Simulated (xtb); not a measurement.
# C2ClF3 (chlorotrifluoroethylene) at GFN2-xTB

We compute a structure relaxation of C2ClF3 (chlorotrifluoroethylene). 

The calculation is run with xtb 6.7.1 later snapshot.

7 further runs of the same task are left out: 7 set aside as unsound or not needed.

### 1 Starting point

The species is C2ClF3 (6 atoms), meant as a singlet with charge 0. As SMILES, `FC(F)=C(F)Cl`. The coordinates come from a GFN2-xTB relaxation. The run starts from this shape.

Bond lengths: F1–C2 1.321 Å, C2–F3 1.321 Å, C2–C4 1.332 Å, C4–F5 1.334 Å, C4–Cl6 1.708 Å. Angles: F1–C2–F3 111.5°, F1–C2–C4 124.9°, F3–C2–C4 123.6°, C2–C4–F5 120.5°, C2–C4–Cl6 124.2°, F5–C4–Cl6 115.3°.

### 2 A geometry optimisation at GFN2-xTB

File mol.coord:

```
$coord
      1.423908634906     -3.154274155442      0.249065903226  f
     -0.145584500641     -1.222199268363      0.445295064007  c
     -2.224831258306     -1.851081225377      1.677131935605  f
      0.285613206476      1.080772165196     -0.472412633895  c
      2.427995713964      1.589637616035     -1.700016518975  f
     -1.767120693660      3.557163765212     -0.199044852707  cl
$end
```

Command:

```console
$ xtb mol.coord --opt vtight > xtb.out
```

Output:

```text
* xtb version 6.7.1
[...]
          :  # basis functions                  30          :
[...]
          :  # electrons                        36          :
[...]
          :  Hamiltonian                  GFN2-xTB          :
[...]
          :  net charge                          0          :
          :  unpaired electrons                  0          :
[...]
   *** convergence criteria satisfied after 12 iterations ***
[...]
   *** GEOMETRY OPTIMIZATION CONVERGED AFTER 4 ITERATIONS ***
[...]
   *** convergence criteria satisfied after 3 iterations ***
[...]
         ::                     SUMMARY                     ::
         :::::::::::::::::::::::::::::::::::::::::::::::::::::
         :: total energy             -22.979701674973 Eh    ::
         :: gradient norm              0.000056870003 Eh/a0 ::
         :: HOMO-LUMO gap              4.495637464143 eV    ::
         ::.................................................::
         :: SCC energy               -23.071533911530 Eh    ::
         :: -> isotropic ES            0.029782868284 Eh    ::
         :: -> anisotropic ES          0.003431296736 Eh    ::
         :: -> anisotropic XC         -0.014856501174 Eh    ::
         :: -> dispersion             -0.003346390745 Eh    ::
         :: repulsion energy           0.091832236556 Eh    ::
         :: add. restraining           0.000000000000 Eh    ::
         :: total charge               0.000000000000 e     ::
         :::::::::::::::::::::::::::::::::::::::::::::::::::::
[...]
        18        2.0000           -0.4456850             -12.1277 (HOMO)
        19                         -0.2804734              -7.6321 (LUMO)
[...]
     #   Z          covCN         q      C6AA      α(0)
     1   9          0.787    -0.145    10.685     3.861
     2   6          2.592     0.300    21.937     7.659
     3   9          0.788    -0.153    10.758     3.874
     4   6          2.660     0.201    23.724     7.969
     5   9          0.808    -0.151    10.738     3.871
     6  17          0.952    -0.052   100.779    15.358
[...]
     #   Z sym  total        # sym  WBO       # sym  WBO       # sym  WBO
 ---------------------------------------------------------------------------
     1   9      1.175 --     2      1.003
     2   6      3.836 --     4      1.660     1      1.003     3      1.002
     3   9      1.166 --     2      1.002
     4   6      3.864 --     2      1.660     6      1.027     5      1.004
     5   9      1.161 --     4      1.004
     6  17      1.204 --     4      1.027
 ---------------------------------------------------------------------------
[...]
molecular dipole:
                 x           y           z       tot (Debye)
 q only:       -0.129       0.167       0.014
   full:       -0.303       0.391       0.033       1.259
molecular quadrupole (traceless):
[...]
          | TOTAL ENERGY              -22.979701674973 Eh   |
          | GRADIENT NORM               0.000056870003 Eh/α |
          | HOMO-LUMO GAP               4.495637464143 eV   |
           -------------------------------------------------
[...]
```

Standard error:

```text
normal termination of xtb
```

It took 0.042 s on 1 thread of Arm Neoverse V1, shared host.

The path in brief:

```tsv
step	energy from the first frame kept (eV)
0	0.0000
1	0.0000
2	0.0000
3	0.0000
```

After the run. Bond lengths: F1–C2 1.322 Å, C2–F3 1.321 Å, C2–C4 1.332 Å, C4–F5 1.334 Å, C4–Cl6 1.709 Å. Angles: F1–C2–F3 111.5°, F1–C2–C4 124.8°, F3–C2–C4 123.7°, C2–C4–F5 120.5°, C2–C4–Cl6 124.2°, F5–C4–Cl6 115.3°.

### 3 Results

At GFN2-xTB:

```
                      quantity         value
       total energy at the end  -22.97970 Eh
                 dipole moment        1.26 D
                   HOMO energy     -12.13 eV
                   LUMO energy      -7.63 eV
                 HOMO–LUMO gap       4.50 eV
             dispersion energy  -8.79 kJ/mol
mean polarisability (D4 model)    42.6 bohr³
```

**Reading.** At the final geometry: Bond lengths: F1–C2 1.322 Å, C2–F3 1.321 Å, C2–C4 1.332 Å, C4–F5 1.334 Å, C4–Cl6 1.709 Å. Angles: F1–C2–F3 111.5°, F1–C2–C4 124.8°, F3–C2–C4 123.7°, C2–C4–F5 120.5°, C2–C4–Cl6 124.2°, F5–C4–Cl6 115.3°. The optimisation took 4 steps and changed the energy by -0.000 eV.
